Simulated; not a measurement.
# C2H3NOS: the cost of one run

Program: an electronic-structure code. Level of theory: RKS PBE/6-31G. These are calculated values, not measurements.

### 1 The structure to begin with

Bond lengths: O1–C2 1.284 Å, C2–N3 1.272 Å, N3–C4 1.479 Å, C2–S5 1.696 Å, C4–S5 1.790 Å, O1–H6 0.955 Å, C4–H7 1.134 Å, C4–H8 1.060 Å. Angles: O1–C2–N3 125.9°, O1–C2–S5 132.9°, N3–C2–S5 101.2°, C2–O1–H6 112.7°, C2–N3–C4 96.8°, N3–C4–S5 89.4°, N3–C4–H7 107.7°, N3–C4–H8 116.7°, S5–C4–H7 113.1°, S5–C4–H8 118.3°, H7–C4–H8 109.9°, C2–S5–C4 72.4°.

Coordinates:

```xyz
8

O    -0.2266    1.9539    0.6446
C    -0.1134    0.7994    0.0953
N    -0.0298   -0.3120    0.7074
C     0.2244   -1.1487   -0.4849
S     0.0120    0.2964   -1.5192
H    -0.2974    1.9039    1.5953
H    -0.6295   -1.8902   -0.5745
H     1.1524   -1.6599   -0.5198
```

### 2 Relaxing the start

input.yaml reads:

```yaml
crystal:
  periodic: [false, false, false]
  atoms:
    - { symbol: O, position_ang: [-0.2266, 1.9539, 0.6446] }
    - { symbol: C, position_ang: [-0.1134, 0.7994, 0.0953] }
    - { symbol: "N", position_ang: [-0.0298, -0.312, 0.7074] }
    - { symbol: C, position_ang: [0.2244, -1.1487, -0.4849] }
    - { symbol: S, position_ang: [0.012, 0.2964, -1.5192] }
    - { symbol: H, position_ang: [-0.2974, 1.9039, 1.5953] }
    - { symbol: H, position_ang: [-0.6295, -1.8902, -0.5745] }
    - { symbol: H, position_ang: [1.1524, -1.6599, -0.5198] }
basis:
  gaussian: { orbitals: "6-31G" }
hamiltonian:
  xc: pbe
relax:
  f_tol: 0.02
  max_steps: 40
```

Launch:

```bash
$ dft run input.yaml --threads 1 --pin off --max-ram 2048MiB --backend cpu --events-out ev --progress --plain --runs-dir out
```

Q: Estimate wall time and peak memory on 1 thread of Arm Neoverse V1, shared host.

About 21 s, with a peak of 0.15 GiB.
